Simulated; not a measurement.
Pulling on the N1–H2 bond in NH (multiplicity 3 held). Energies count from the point at 1.042 Å.


```
level                                energy at R = 4.168 Å (kcal/mol)  cost
-----------------------------------  --------------------------------  ----
RO-HF/cc-pVTZ                                                  215.17     -
U-HF/cc-pVTZ                                                    50.55     -
RO-PBE/cc-pVTZ                                                 139.71     -
U-PBE/cc-pVTZ                                                   87.55    ×1
RO-r2SCAN/cc-pVTZ                                              149.72     -
RO-B3LYP/cc-pVTZ                                               154.87     -
U-wB97X-V/cc-pVTZ                                               84.24    ×3
U-MP2/cc-pVTZ                                                   76.19     -
RO-SCS-MP2/cc-pVTZ                                              86.28     -
U-CCSD/cc-pVTZ                                                  78.19     -
U-CCSD(T)/cc-pVTZ                                               79.14    ×3
CASSCF(6,5)/cc-pVTZ                                             64.26     -
SC-NEVPT2 on CASSCF(6,5)/cc-pVTZ                                77.04     -
FIC-MRCISD+Q on CASSCF(6,5)/cc-pVTZ                             78.72     -
```

The rows run from 50.55 (U-HF/cc-pVTZ) to 215.17 kcal/mol (RO-HF/cc-pVTZ). In cc-pVTZ the value moves U-HF 50.55, U-MP2 76.19, U-CCSD 78.19, U-CCSD(T) 79.14, a shift of 28.59 from U-HF to U-CCSD(T).

Restricted levels (R-, RO-) in cc, def2 and unpolarised 6-31G sets keep to the state of the molecule at rest. Unrestricted levels (U-) break spin symmetry where that is lower. Active spaces are followed from rest. Levels need not reach the same state.

Correlated levels freeze the cores.

Doubts at one or more of the structures used: a restricted determinant that unrestricted orbitals would lower (RO-HF/cc-pVTZ, RO-PBE/cc-pVTZ, RO-r2SCAN/cc-pVTZ, RO-B3LYP/cc-pVTZ, RO-SCS-MP2/cc-pVTZ); a spin-contaminated determinant (U-HF/cc-pVTZ, U-PBE/cc-pVTZ, U-wB97X-V/cc-pVTZ, U-MP2/cc-pVTZ, U-CCSD/cc-pVTZ, U-CCSD(T)/cc-pVTZ).

Codes used: the program. Values without a source in brackets are computed.

Costs are rough ratios of core time to U-PBE/cc-pVTZ (about 0.9 s over the structures, on one shared machine); a dash marks a level with no comparable run of its own.
